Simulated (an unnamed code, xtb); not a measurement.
# C4H9NO: which of two isomers lies lower

Structure X: `CC(C)C(N)=O`, a singlet. Structure Y: `CCCC(N)=O`, a singlet. Both are isolated molecules in the gas phase, relaxed with r2SCAN-D4/def2-SVP, each in the lowest conformer that the search found.

Problem. Which of the two would you expect CCSD(T)/def2-SVP + ΔMP2/def2-TZVPP electronic energies to favour?

Solution. Structure X; the calculation gives E(Y) − E(X) = +1.08 kcal/mol.

Level by level:

```csv
level,geometry,E(Y) − E(X) (kcal/mol),departure from the last row (kcal/mol),"job, with rough time for the two"
GFN2-xTB,GFN2-xTB,+0.78,−0.30,optimisation
HF/STO-3G,GFN2-xTB,−0.04,−1.13,"single point, 1.3 s"
r2SCAN-D4/def2-SVP//GFN2-xTB,GFN2-xTB,+0.33,−0.75,"single point, 1.7 s"
r2SCAN-D4/def2-SVP,r2SCAN-D4/def2-SVP,+0.34,−0.74,"optimisation, 50 s"
HF/def2-SVP,r2SCAN-D4/def2-SVP,−0.07,−1.16,part of the CCSD(T) run
MP2/def2-SVP,r2SCAN-D4/def2-SVP,+1.22,+0.14,part of the CCSD(T) run
CCSD(T)/def2-SVP,r2SCAN-D4/def2-SVP,+1.02,−0.06,single point
CCSD(T)/def2-SVP + ΔMP2/def2-TZVPP,r2SCAN-D4/def2-SVP,+1.08,,"single point, 27 s"
```

As drawn, both hold the same kinds of bond in the same numbers. Structure X has 2 methyl groups, Y 1.

HF/STO-3G, r2SCAN-D4/def2-SVP//GFN2-xTB, r2SCAN-D4/def2-SVP, HF/def2-SVP find them nearly level. The largest departure from CCSD(T)/def2-SVP + ΔMP2/def2-TZVPP is that of HF/def2-SVP, 1.16 kcal/mol. A small imaginary or near-zero mode remains, so no thermal terms are given. The last row adds to CCSD(T) the change of the MP2 difference between the two basis sets, here +0.06 kcal/mol.

The correlated steps freeze 6 core orbitals. Programs: unnamed code, xtb 6.7.1; the last row on 4 threads of Intel(R) Xeon(R) Platinum 8488C (Sapphire Rapids) on a shared host.

Wall times with 15 atoms in the input: unnamed code (10 runs), 0.14 to 38 s each. They ran on 4 threads of Intel Xeon Platinum 8488C (Sapphire Rapids). The machines were shared, and the unnamed code was a development build.
